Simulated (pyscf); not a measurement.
Elementary routes open to `[F][SiH]([F])[F]` + `[SiH2]` [singlet] in the gas phase (singlet surface):
A. `[F][SiH]` [singlet] + `[F][SiH2][F]` (F–Si, H–Si broken; F–Si, H–Si formed)
B. `[F][SiH2][SiH]([F])[F]` (F–Si broken; F–Si, Si–Si formed)

Single points on ωB97X-D3(BJ)/def2-SVP structures (PySCF, gas phase). MP2 and CC: frozen core, UHF for open shells. ΔMP2 is the change of the MP2 total energy from the triple- to the quadruple-zeta basis.

Task: Rank the routes by free-energy barrier at 1200 K, lowest first, for CCSD(T)/def2-TZVPP + ΔMP2(QZVPP) energies (ideal gas, 1 atm, RRHO with modes under 100 cm⁻¹ raised to 100, one conformer, R ln 2 for chiral ones without a mode under 150 cm⁻¹).

Result: B (2.03 eV), A (2.48 eV)

Route B is the fastest of these, ahead of the next by 0.45 eV. The most stable products are those of A (ΔG = -0.14 eV), whose barrier is 0.45 eV higher: the kinetic and the thermodynamic product differ. At 298 K B is still the fastest. A: On the reactant side the descent ends in a complex, 0.25 eV under the separated species and 0.41 eV under the saddle at ωB97X-D3(BJ)/def2-TZVP. On the product side the descent ends in a complex, 0.19 eV under the separated species and 0.43 eV under the saddle at ωB97X-D3(BJ)/def2-TZVP. B: On the reactant side the descent ends in a complex, 0.26 eV under the separated species and 0.13 eV under the saddle at ωB97X-D3(BJ)/def2-TZVP. Only these routes are compared; each barrier is that of the saddle found, and lower ones may exist. The CCSD(T) − MP2 part came from the unnamed code, without density fitting, on the same reference.
